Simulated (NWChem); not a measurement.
# C3H8S (1-propanethiol) at PBE0/def2-SVP (density fitting with weigend coulomb fitting)

What is the vertical ionisation energy of C3H8S (1-propanethiol) at PBE0/def2-SVP (density fitting with weigend coulomb fitting)? 

The calculation is run with NWChem 7.3.0.

## Step 1: The structure to begin with

The species is C3H8S (12 atoms), typed as a singlet with charge 0. SMILES: `CCCS`. The shape is that of a PBE0-D4/def2-TZVP optimisation.

Bond lengths: C1–C2 1.517 Å, C2–C3 1.519 Å, C3–S4 1.814 Å, C1–H5 1.094 Å, C1–H6 1.092 Å, C1–H7 1.092 Å, C2–H8 1.097 Å, C2–H9 1.094 Å, C3–H10 1.092 Å, C3–H11 1.093 Å, S4–H12 1.342 Å. Some angles: C1–C2–C3 113.9°, C2–C3–S4 115.3°, C1–C2–H8 109.5°, C1–C2–H9 109.9°, C3–C2–H8 107.6°, C3–C2–H9 109.0°, C2–C1–H5 111.2°, C2–C1–H6 111.2°, C2–C1–H7 111.1°, C2–C3–H10 110.3°.

## Step 2: The energy at PBE0/def2-SVP (density fitting with weigend coulomb fitting)

Contents of c3h8s.nw:

```
start c3h8s
title "C3H8S"
memory 2200 mb
charge 0
geometry units angstroms noautosym nocenter noautoz
  C     -1.283300    -0.379200    -0.272800
  C      0.045200    -0.724800     0.373600
  C      1.180600     0.206600    -0.015700
  S      1.010700     1.918500     0.559900
  H     -1.199600    -0.359800    -1.363700
  H     -1.640700     0.599300     0.056300
  H     -2.049500    -1.112000    -0.012100
  H      0.337600    -1.742000     0.086700
  H     -0.058900    -0.723300     1.462800
  H      2.117600    -0.129200     0.434600
  H      1.332400     0.212800    -1.097800
  H      0.025600     2.287900    -0.272500
end
basis "ao basis" spherical bse
  * library def2-SVP
end
basis "cd basis" spherical
  * library "weigend coulomb fitting"
end
dft
  xc pbe0
  grid fine
  convergence energy 1e-08
  maxiter 100
  mulliken
  noprint "final vectors analysis"
end
task dft energy
```

Command:

```bash
$ nwchem c3h8s.nw > c3h8s.out
```

The program printed:

```text
Northwest Computational Chemistry Package (NWChem) 7.3.0
             --------------------------------------------------------

           Job information
           ---------------

    nwchem branch   = 7.3.0
    use scalapack   = T
    input           = c3h8s.nw
    prefix          = c3h8s.
    data base       = ./c3h8s.db
    status          = startup
    nproc           =        1

           Memory information
           ------------------

    heap     =     72089594 doubles =      550.0 Mbytes
    stack    =     72089599 doubles =      550.0 Mbytes
    global   =    144179200 doubles =     1100.0 Mbytes (distinct from heap & stack)
    total    =    288358393 doubles =     2200.0 Mbytes
    verify   = yes
    hardfail = no

           Directory information
           ---------------------

  0 permanent = .
  0 scratch   = .

[... 31 lines left out ...]
            Nuclear Dipole moment (a.u.)
[... 110 lines left out ...]
  convergence criterion.
[... 19 lines left out ...]
          Convergence on density requested:  1.00D-05
[... 22 lines left out ...]
          Spatial weights used:  Erf1
[... 3 lines left out ...]
          Convergence aids based upon iterative change in
[... 27 lines left out ...]
 Total energy =    -516.759473
[... 1 line left out ...]
 2-e energy   =     352.183316
[... 69 lines left out ...]
         Total DFT energy =     -516.828502928356
[... 1 line left out ...]
           Coulomb energy =      401.023926879042
[... 1 line left out ...]
 Nuclear repulsion energy =      167.166519817107
[... 29 lines left out ...]
 center of mass
 --------------
 x =   0.75752868 y =   1.23262700 z =   0.45261016

 moments of inertia (a.u.)
 ------------------
         422.402866202193        -184.791743783839         -56.934450709718
        -184.791743783839         305.439525794084         -67.210358621601
         -56.934450709718         -67.210358621601         629.613308082559

     Multipole analysis of the density
     ---------------------------------

     L   x y z        total         alpha         beta         nuclear
     -   - - -        -----         -----         ----         -------
     0   0 0 0     -0.000000    -21.000000    -21.000000     42.000000

     1   1 0 0     -0.214980    -13.988189    -13.988189     27.761398
[... 8 lines of this table left out ...]
     2   0 0 2    -25.858864    -33.962752    -33.962752     42.066640

 Task  times  cpu:       28.4s     wall:       28.4s
 Total times  cpu:       28.4s     wall:       28.4s
```

Run time: 29 s. Hardware: 1 thread of Intel Xeon Platinum 8488C (Sapphire Rapids), shared host; peak memory 0.13 GiB.

## Step 3: The doublet cation at the same level

Contents of struct.nw:

```
start struct
title "C3H8S"
memory 2200 mb
charge 1

geometry units angstrom noautosym nocenter noautoz
  C       -1.283300      -0.379200      -0.272800
  C        0.045200      -0.724800       0.373600
  C        1.180600       0.206600      -0.015700
  S        1.010700       1.918500       0.559900
  H       -1.199600      -0.359800      -1.363700
  H       -1.640700       0.599300       0.056300
  H       -2.049500      -1.112000      -0.012100
  H        0.337600      -1.742000       0.086700
  H       -0.058900      -0.723300       1.462800
  H        2.117600      -0.129200       0.434600
  H        1.332400       0.212800      -1.097800
  H        0.025600       2.287900      -0.272500
end

basis spherical bse
  * library def2-SVP
end

basis "cd basis" spherical
  * library "weigend coulomb fitting"
end

dft
  xc pbe0
  mult 2
  grid fine
  convergence energy 1e-08
  iterations 100
  mulliken
  noprint "final vectors analysis"
end

task dft energy
```

Command:

```bash
$ nwchem struct.nw > struct.out
```

The program printed:

```text
Northwest Computational Chemistry Package (NWChem) 7.3.0
             --------------------------------------------------------

           Job information
           ---------------

    nwchem branch   = 7.3.0
    use scalapack   = T
    input           = struct.nw
    prefix          = struct.
    data base       = ./struct.db
    status          = startup
    nproc           =        1

           Memory information
           ------------------

    heap     =     72089594 doubles =      550.0 Mbytes
    stack    =     72089599 doubles =      550.0 Mbytes
    global   =    144179200 doubles =     1100.0 Mbytes (distinct from heap & stack)
    total    =    288358393 doubles =     2200.0 Mbytes
    verify   = yes
    hardfail = no

           Directory information
           ---------------------

  0 permanent = .
  0 scratch   = .

[... 31 lines left out ...]
            Nuclear Dipole moment (a.u.)
[... 110 lines left out ...]
  convergence criterion.
[... 19 lines left out ...]
          Convergence on density requested:  1.00D-05
[... 22 lines left out ...]
          Spatial weights used:  Erf1
[... 3 lines left out ...]
          Convergence aids based upon iterative change in
[... 29 lines left out ...]
 Total energy =    -508.661187
[... 1 line left out ...]
 2-e energy   =     335.612333
[... 105 lines left out ...]
         Total DFT energy =     -516.493560348131
[... 1 line left out ...]
           Coulomb energy =      390.533263520466
[... 1 line left out ...]
 Nuclear repulsion energy =      167.166519817107
[... 96 lines left out ...]
     --------------------------
     Expectation value of S2:
     --------------------------
      <S2> =      0.7542 (Exact =     0.7500)

 center of mass
 --------------
 x =   0.75752868 y =   1.23262700 z =   0.45261016

 moments of inertia (a.u.)
 ------------------
         422.402866202193        -184.791743783839         -56.934450709718
        -184.791743783839         305.439525794084         -67.210358621601
         -56.934450709718         -67.210358621601         629.613308082559

     Multipole analysis of the density
     ---------------------------------

     L   x y z        total         alpha         beta         nuclear
     -   - - -        -----         -----         ----         -------
     0   0 0 0      1.000000    -21.000000    -20.000000     42.000000

     1   1 0 0      1.149997    -14.195641    -12.415760     27.761398
[... 8 lines of this table left out ...]
     2   0 0 2    -21.601316    -33.181600    -30.486355     42.066640

 Task  times  cpu:       61.1s     wall:       61.1s
 Total times  cpu:       61.1s     wall:       61.1s
```

Run time: 62 s. Hardware: 1 thread of Intel Xeon Platinum 8488C (Sapphire Rapids), shared host; peak memory 0.13 GiB.

## Step 4: Summary of results

Level: PBE0/def2-SVP (density fitting with weigend coulomb fitting).

| quantity | value |
| --- | --- |
| singlet C3H8S: total energy | -516.82850 Eh |
| singlet C3H8S: dipole moment | 1.62 D |
| doublet cation: total energy | -516.49356 Eh |
| doublet cation: ⟨S²⟩ | 0.754 |
| vertical ionisation energy (to the doublet cation) | 9.114 eV |

What this shows: The vertical ionisation energy comes to 9.11 eV (210 kcal/mol).
